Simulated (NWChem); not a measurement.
**[CH7Si2]− (SMILES [SiH2-]C[SiH3]) at 3 levels**

We compute a comparison of 3 runs (HF/def2-SVP, PBE0/def2-SVP, B3LYP/STO-3G) of [CH7Si2]−. 

The results are computed with NWChem 7.3.0.

**1. The system as given**

[CH7Si2]− has 10 atoms, charge -1, and is taken as a singlet. SMILES: `[SiH2-]C[SiH3]`. The coordinates come from a GFN2-xTB relaxation. This is one conformer, not always the lowest.

Bond lengths: Si1–C2 1.921 Å, C2–Si3 1.866 Å, Si1–H4 1.504 Å, Si1–H5 1.505 Å, C2–H6 1.090 Å, C2–H7 1.090 Å, Si3–H8 1.471 Å, Si3–H9 1.471 Å, Si3–H10 1.550 Å. Some angles: Si1–C2–Si3 84.4°, Si1–C2–H6 118.1°, Si1–C2–H7 116.7°, Si3–C2–H6 114.3°, Si3–C2–H7 113.2°, C2–Si1–H4 102.2°, C2–Si1–H5 103.0°, C2–Si3–H8 115.9°, C2–Si3–H9 115.4°, C2–Si3–H10 110.2°.

**2. Energy and gradient at HF/def2-SVP (run 1)**

Input file mol.xyz:

```xyz
10
CH7Si2 hf
Si    -1.401370     0.463790    -0.240650
C      0.456600     0.290470    -0.697770
Si     0.589920    -0.594650     0.939830
H     -2.077700    -0.211110    -1.401590
H     -1.712420     1.885030    -0.625290
H      0.718770    -0.321740    -1.561240
H      1.039190     1.211220    -0.737210
H     -0.101100    -1.889840     1.028700
H      0.446890     0.257420     2.130390
H      2.041220    -1.090580     1.164820
```

Input file run.py:

```python
from ase.io import read
from ase.calculators.nwchem import NWChem

molecule = read('mol.xyz')

calc = NWChem(
    label='mol',
    theory='scf',
    memory='2200 mb',
    basis='def2-SVP',
    basispar='spherical bse',
    charge=-1,
    scf={'nopen': '0', 'rhf': None, 'thresh': '1e-08', 'maxiter': '80'},
)
molecule.calc = calc

forces = molecule.get_forces()
e = molecule.get_potential_energy()
print(f"E = {e:.6f} eV")
print("forces (eV/A):")
for s, f in zip(molecule.symbols, forces):
    print(f"{s:2s} {f[0]:10.5f} {f[1]:10.5f} {f[2]:10.5f}")
print("dipole (e A):", molecule.get_dipole_moment().round(4))
```

Command:

```sh
$ export ASE_NWCHEM_COMMAND="nwchem PREFIX.nwi > PREFIX.nwo"
$ python run.py
```

The log of the run:

```text
E = -16858.220887 eV
forces (eV/A):
Si   -1.78409    0.71831   -0.42197
C     0.57017   -0.43189    0.35240
Si    1.95466   -0.46774    0.24282
H    -0.20857   -0.25526   -0.36751
H    -0.11904    0.47041   -0.10547
H    -0.07631   -0.08495   -0.06402
H    -0.03862    0.13344    0.11688
H    -0.25752   -0.23094    0.00710
H    -0.07333    0.15293    0.25336
H     0.03265   -0.00437   -0.01358
dipole (e A): [ 0.7148 -0.0838 -0.1736]
```

The calculator wrote mol.nwi:

```
title "mol"

permanent_dir mol

scratch_dir mol

start mol

geometry units angstrom nocenter noautosym noautoz
  Si -1.4013700000000000e+00 4.6378999999999998e-01 -2.4065000000000000e-01
  C  4.5660000000000001e-01 2.9047000000000001e-01 -6.9777000000000000e-01
  Si 5.8992000000000000e-01 -5.9465000000000001e-01 9.3983000000000005e-01
  H  -2.0777000000000001e+00 -2.1110999999999999e-01 -1.4015899999999999e+00
  H  -1.7124200000000001e+00 1.8850300000000000e+00 -6.2529000000000001e-01
  H  7.1877000000000002e-01 -3.2174000000000003e-01 -1.5612400000000000e+00
  H  1.0391900000000001e+00 1.2112200000000000e+00 -7.3721000000000003e-01
  H  -1.0110000000000000e-01 -1.8898400000000000e+00 1.0286999999999999e+00
  H  4.4689000000000001e-01 2.5741999999999998e-01 2.1303899999999998e+00
  H  2.0412200000000000e+00 -1.0905800000000001e+00 1.1648200000000000e+00
end

charge -1

memory 2200 mb

basis spherical bse noprint
   * library def2-SVP
end

scf
  nopen 0
  rhf
  thresh 1e-08
  maxiter 80
end

task scf gradient
```

mol.nwo:

```text
Northwest Computational Chemistry Package (NWChem) 7.3.0
             --------------------------------------------------------

           Job information
           ---------------

    nwchem branch   = 7.3.0
    use scalapack   = T
    input           = mol.nwi
    prefix          = mol.
    data base       = mol/mol.db
    status          = startup
    nproc           =        1

           Memory information
           ------------------

    heap     =     72089594 doubles =      550.0 Mbytes
    stack    =     72089599 doubles =      550.0 Mbytes
    global   =    144179200 doubles =     1100.0 Mbytes (distinct from heap & stack)
    total    =    288358393 doubles =     2200.0 Mbytes
    verify   = yes
    hardfail = no

[... 128 lines left out ...]
 Total energy =    -629.230067
[... 1 line left out ...]
 2-e energy   =     401.882418
[... 8 lines left out ...]
 Convergence threshold     :          1.000E-08
[... 13 lines left out ...]
       Final RHF  results
[... 3 lines left out ...]
      One-electron energy =  -1163.841472764801
[... 1 line left out ...]
 Nuclear repulsion energy =    149.981569060922
[... 39 lines left out ...]
                       ROHF Final Molecular Orbital Analysis
[... 194 lines left out ...]
                         RHF ENERGY GRADIENTS

    atom               coordinates                        gradient
                 x          y          z           x          y          z
   1 Si     -2.648205   0.876436  -0.454763    0.034695  -0.013969   0.008206
   2 C       0.862849   0.548909  -1.318594   -0.011088   0.008399  -0.006853
   3 Si      1.114787  -1.123726   1.776021   -0.038012   0.009096  -0.004722
[... 6 lines of this table left out ...]
  10 H       3.857346  -2.060897   2.201191   -0.000635   0.000085   0.000264

                 ----------------------------------------
                 |  Time  |  1-e(secs)   |  2-e(secs)   |
                 ----------------------------------------
                 |  CPU   |       0.01   |       2.63   |
                 ----------------------------------------
                 |  WALL  |       0.01   |       2.63   |
                 ----------------------------------------

 Task  times  cpu:       19.1s     wall:       19.1s
 Total times  cpu:       19.2s     wall:       19.2s
```

Wall time 21 s (1 thread of Intel Xeon Platinum 8259CL at 2.50GHz (Skylake/Cascade Lake), shared host); peak memory 0.1 GiB.

**3. Energy and gradient at PBE0/def2-SVP (run 2)**

Input file run.nw:

```
start run
title "CH7Si2"
memory stack 880 mb heap 220 mb global 1100 mb
charge -1

geometry noautosym nocenter noautoz
  Si   -1.401370    0.463790   -0.240650
  C     0.456600    0.290470   -0.697770
  Si    0.589920   -0.594650    0.939830
  H    -2.077700   -0.211110   -1.401590
  H    -1.712420    1.885030   -0.625290
  H     0.718770   -0.321740   -1.561240
  H     1.039190    1.211220   -0.737210
  H    -0.101100   -1.889840    1.028700
  H     0.446890    0.257420    2.130390
  H     2.041220   -1.090580    1.164820
end

basis spherical bse
  Si library def2-SVP
  C library def2-SVP
  H library def2-SVP
end

dft
  xc pbe0
  grid xfine
  convergence energy 1e-08
  maxiter 100
  mulliken
  print low
end

task dft gradient
```

Command:

```sh
$ nwchem run.nw > run.out
```

The log of the run:

```text
[...]
 d= 0,ls=0.0,diis     1   -620.6446395477 -7.71D+02  2.58D-02  6.37D-01     6.3
[...]
 d= 0,ls=0.0,diis    10   -620.7543201715 -8.05D-11  2.33D-07  9.75D-11    54.6
         Total DFT energy =     -620.754320171547
      One electron energy =    -1164.404266356625
           Coulomb energy =      443.448594469485
    Exchange-Corr. energy =      -49.780217345329
 Nuclear repulsion energy =      149.981569060922
[...]
      Total Density - Mulliken Population Analysis
     ---------------------------------------------
    Atom       Charge   Shell Charges
 -----------   ------   -------------------------------------------------------
    1 Si  14    14.12   2.00  1.98  1.04  0.48  5.93  1.21  1.33  0.14
    2 C    6     6.43   1.99  0.88  0.32  2.10  1.13  0.02
    3 Si  14    13.70   2.00  1.98  1.00  0.20  5.93  1.27  1.07  0.26
    4 H    1     1.18   0.73  0.45  0.01
    5 H    1     1.19   0.73  0.45  0.01
    6 H    1     0.96   0.73  0.21  0.03
    7 H    1     0.96   0.73  0.21  0.03
    8 H    1     1.11   0.74  0.36  0.01
    9 H    1     1.11   0.74  0.36  0.01
   10 H    1     1.24   0.73  0.50  0.01
[...]
                         DFT ENERGY GRADIENTS
    atom               coordinates                        gradient
                 x          y          z           x          y          z
   1 Si     -2.648205   0.876436  -0.454763    0.023901  -0.005959  -0.003971
   2 C       0.862849   0.548909  -1.318594   -0.005970   0.007325  -0.006647
   3 Si      1.114787  -1.123726   1.776021   -0.025764   0.002326   0.003133
   4 H      -3.926284  -0.398940  -2.648621    0.004459   0.005132   0.009516
   5 H      -3.236005   3.562190  -1.181627    0.002399  -0.011140   0.003765
   6 H       1.358278  -0.608000  -2.950316   -0.000707   0.004852   0.005893
   7 H       1.963784   2.288874  -1.393125   -0.002834  -0.007102  -0.001882
   8 H      -0.191051  -3.571280   1.943961    0.007149   0.008870  -0.000598
   9 H       0.844500   0.486453   4.025853    0.002032  -0.005798  -0.008899
  10 H       3.857346  -2.060897   2.201191   -0.004665   0.001493  -0.000309
[...]
```

Run time: 66 s. Hardware: 1 thread of Intel Xeon Platinum 8259CL at 2.50GHz (Skylake/Cascade Lake), shared host; peak memory 0.15 GiB.

**4. Energy and gradient at B3LYP/STO-3G (run 3)**

Input file test.xyz:

```xyz
10
CH7Si2 B3LYP
Si    -1.401370     0.463790    -0.240650
C      0.456600     0.290470    -0.697770
Si     0.589920    -0.594650     0.939830
H     -2.077700    -0.211110    -1.401590
H     -1.712420     1.885030    -0.625290
H      0.718770    -0.321740    -1.561240
H      1.039190     1.211220    -0.737210
H     -0.101100    -1.889840     1.028700
H      0.446890     0.257420     2.130390
H      2.041220    -1.090580     1.164820
```

Input file test.nw:

```
START test
TITLE "CH7Si2 B3LYP"
memory stack 880 mb heap 220 mb global 1100 mb
charge -1
GEOMETRY units angstroms noautosym nocenter noautoz
load format xyz test.xyz
END
BASIS "ao basis" spherical bse
* library STO-3G
END
DFT
xc b3lyp
grid xfine
convergence energy 1e-08
iterations 100
mulliken
END
TASK dft gradient
```

Command:

```sh
$ nwchem test.nw > test.out
```

The log of the run:

```text
[...]
          Wavefunction type:  closed shell.
          No. of atoms     :    10
          No. of electrons :    42
[...]
          Charge           :    -1
          Spin multiplicity:     1
[...]
          AO basis - number of functions:    30
[...]
              XC Information
              --------------
                         B3LYP Method XC Potential
                     Hartree-Fock (Exact) Exchange  0.200
                        Slater Exchange Functional  0.800 local
                    Becke 1988 Exchange Functional  0.720 non-local
              Lee-Yang-Parr Correlation Functional  0.810
                  VWN I RPA Correlation Functional  0.190 local
[...]
 d= 0,ls=0.0,diis     1   -613.8481922772 -7.64D+02  5.00D-02  4.05D-01     3.2
[...]
 d= 0,ls=0.0,diis     8   -613.9364023807 -8.50D-10  3.47D-07  1.35D-11    15.1
         Total DFT energy =     -613.936402380743
      One electron energy =    -1161.347343780210
           Coulomb energy =      447.911388429529
    Exchange-Corr. energy =      -50.482016090984
 Nuclear repulsion energy =      149.981569060922
[...]
  wavefunction    = closed shell
                         DFT ENERGY GRADIENTS
    atom               coordinates                        gradient
                 x          y          z           x          y          z
   1 Si     -2.648205   0.876436  -0.454763    0.034798  -0.004884  -0.010520
   2 C       0.862849   0.548909  -1.318594   -0.002000   0.003743   0.000219
   3 Si      1.114787  -1.123726   1.776021   -0.030423   0.009408  -0.004854
   4 H      -3.926284  -0.398940  -2.648621   -0.007764  -0.007308   0.001046
   5 H      -3.236005   3.562190  -1.181627   -0.004538   0.006723   0.006320
   6 H       1.358278  -0.608000  -2.950316   -0.003238   0.002703   0.004433
   7 H       1.963784   2.288874  -1.393125   -0.003712  -0.003753  -0.000304
   8 H      -0.191051  -3.571280   1.943961   -0.004169  -0.007759  -0.001974
   9 H       0.844500   0.486453   4.025853   -0.001093   0.007633   0.005296
  10 H       3.857346  -2.060897   2.201191    0.022138  -0.006505   0.000338
[...]
```

Wall time 20 s (1 thread of Intel Xeon Platinum 8259CL at 2.50GHz (Skylake/Cascade Lake), shared host); peak memory 0.14 GiB.

**5. All runs side by side**

```tsv
run	level	iteration cap	module	energy (Eh)	HOMO energy (eV)	LUMO energy (eV)	HOMO–LUMO gap (eV)	wall time
1	HF/def2-SVP	80	scf	-619.528196	-1.80	8.69	10.49	21 s
2	PBE0/def2-SVP	100	dft	-620.754320	–	–	–	66 s
3	B3LYP/STO-3G	100	dft	-613.936402	5.38	13.06	7.68	20 s
```

**6. What came out**

| quantity | value |
| --- | --- |
| run 3: total energy | -613.93640 Eh |
| run 3: HOMO energy | 5.38 eV |
| run 3: LUMO energy | 13.06 eV |
| run 3: HOMO–LUMO gap (to an unbound level, set by the basis) | 7.68 eV |
| run 3: largest force on an atom | 1.886 eV/Å |

**Reading.** Totals of different functionals can't be ranked against each other. In run 3 the HOMO lies above zero, so the outermost electron may be held by the basis alone. In run 3 the basis is minimal, so the values are rough. All runs together took 1.8 min, the longest 66 s.
